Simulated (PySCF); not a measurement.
# CCSD(T)/ccECP-cc-pVDZ (core potential) run of BH (SMILES [BH])

Aim: the vertical singlet–triplet gap of BH at CCSD(T)/ccECP-cc-pVDZ (core potential), from 2 runs. 

Program for the calculation: PySCF 2.14.0.

12 further runs of the same task are left out: 12 set aside as unsound or not needed.

## (1) Starting point

The species is BH (2 atoms), meant as a singlet with charge 0. SMILES: `[BH]`. Geometry: the measured bond length.

Bond lengths: B1–H2 1.232 Å.

## (2) A single-point energy at CCSD(T)/ccECP-cc-pVDZ (core potential)

mol.xyz reads:

```xyz
2

B      0.000000     0.000000     0.000000
H      0.000000     0.000000     1.232400
```

calc.py reads:

```python
# borane(1)
from pyscf import gto, cc

mol = gto.Mole()
mol.atom = 'mol.xyz'
mol.basis = 'ccecp-cc-pvdz'
mol.ecp = {'B': 'ccecp', 'H': 'ccecp'}
mol.spin = 0
mol.max_memory = 1860
mol.verbose = 3
mol.build()

mf = mol.RHF()
mf.conv_tol = 1e-10
mf.kernel()
if not mf.converged:
    mf = mf.newton().run(mf.mo_coeff, mf.mo_occ)

mycc = cc.CCSD(mf)
mycc.kernel()
e_t = mycc.ccsd_t()
e_tot = mycc.e_tot + e_t
print(f'total energy: {e_tot:.8f} hartree')
```

The run is started by

```
$ OMP_NUM_THREADS=1 python calc.py
```

What it wrote:

```text
converged SCF energy = -3.13914652900856
E(CCSD) = -3.227829193811136  E_corr = -0.08868266480257256
CCSD(T) correction = -0.00135944495625
total energy: -3.22918864 hartree
```

Wall time 0.62 s (1 thread of Arm Neoverse V2, shared host); peak memory 0.12 GiB.

## (3) The triplet, same level

run.py reads:

```python
from pyscf import gto, cc

mol = gto.Mole()
mol.atom = '''
B    0.000000   0.000000   0.000000
H    0.000000   0.000000   1.232400
'''
mol.ecp = {'B': 'ccecp', 'H': 'ccecp'}
mol.verbose = 4
mol.basis = 'ccecp-cc-pvdz'
mol.spin = 2
mol.max_memory = 1860
mol.build()

calc0 = mol.UHF()
calc0.conv_tol = 1e-10
calc0.kernel()
if not calc0.converged:
    calc0 = calc0.newton().run(calc0.mo_coeff, calc0.mo_occ)

mycc = cc.CCSD(calc0)
mycc.kernel()
e_t = mycc.ccsd_t()
e_tot = mycc.e_tot + e_t
print('E = %.10f Eh' % e_tot)
```

The run is started by

```
$ OMP_NUM_THREADS=1 python run.py
```

What it wrote:

```text
PySCF version 2.14.0

[INPUT] num. atoms = 2
[INPUT] num. electrons = 4
[INPUT] charge = 0
[INPUT] spin (= nelec alpha-beta = 2S) = 2
[INPUT] symmetry False subgroup None
[INPUT] Mole.unit = angstrom
[INPUT] Symbol           X                Y                Z      unit          X                Y                Z       unit  Magmom
[INPUT]  1 B      0.000000000000   0.000000000000   0.000000000000 AA    0.000000000000   0.000000000000   0.000000000000 Bohr   0.0
[INPUT]  2 H      0.000000000000   0.000000000000   1.232400000000 AA    0.000000000000   0.000000000000   2.328898475914 Bohr   0.0

nuclear repulsion = 1.28816263612463
number of shells = 8
number of NR pGTOs = 57
number of NR cGTOs = 18
basis = ccecp-cc-pvdz
ecp = {'B': 'ccecp', 'H': 'ccecp'}

[... 18 lines left out ...]
[... the frontier-level lines of each cycle are left out ...]
[... 3 lines left out ...]
[... 42 lines left out ...]
converged SCF energy = -3.12681354601915  <S^2> = 2.0022137  2S+1 = 3.0014754
[... 11 lines left out ...]
Init t2, MP2 energy = -0.0398996689965321
[... 12 lines left out ...]
UCCSD converged
[... 2 lines left out ...]
E = -3.1823326550 Eh
```

Run time: 0.68 s. Hardware: 1 thread of Arm Neoverse V2, shared host; peak memory 0.12 GiB.

## (4) What came out

At CCSD(T)/ccECP-cc-pVDZ (core potential):

| quantity | value |
| --- | --- |
| singlet: total energy | -3.22919 Eh |
| singlet: dipole moment (Hartree–Fock density) | 1.84 D |
| singlet: HOMO energy (Hartree–Fock orbitals) | -9.40 eV |
| singlet: LUMO energy (Hartree–Fock orbitals) | 1.45 eV |
| singlet: HOMO–LUMO gap (Hartree–Fock orbitals) | 10.84 eV |
| singlet: correlation energy | -90.0 mEh |
| singlet: (T) correction | -1.36 mEh |
| singlet: T1 diagnostic | 0.014 |
| triplet: total energy | -3.18233 Eh |
| triplet: dipole moment (Hartree–Fock density) | 0.13 D |
| triplet: HOMO energy (Hartree–Fock orbitals) (highest over α and β) | -8.84 eV |
| triplet: LUMO energy (Hartree–Fock orbitals) (lowest over α and β) | 1.00 eV |
| triplet: correlation energy | -55.5 mEh |
| triplet: (T) correction | -0.85 mEh |
| triplet: ⟨S²⟩ of the reference determinant | 2.002 |
| triplet: T1 diagnostic | 0.018 |
| vertical energy of the triplet above the singlet | 1.275 eV |

**Reading.** At this shape the triplet lies 1.28 eV (123 kJ/mol) above the singlet. The triples (singlet) make up 1.5 % of the correlation energy. The triples (triplet) make up 1.5 % of the correlation energy.
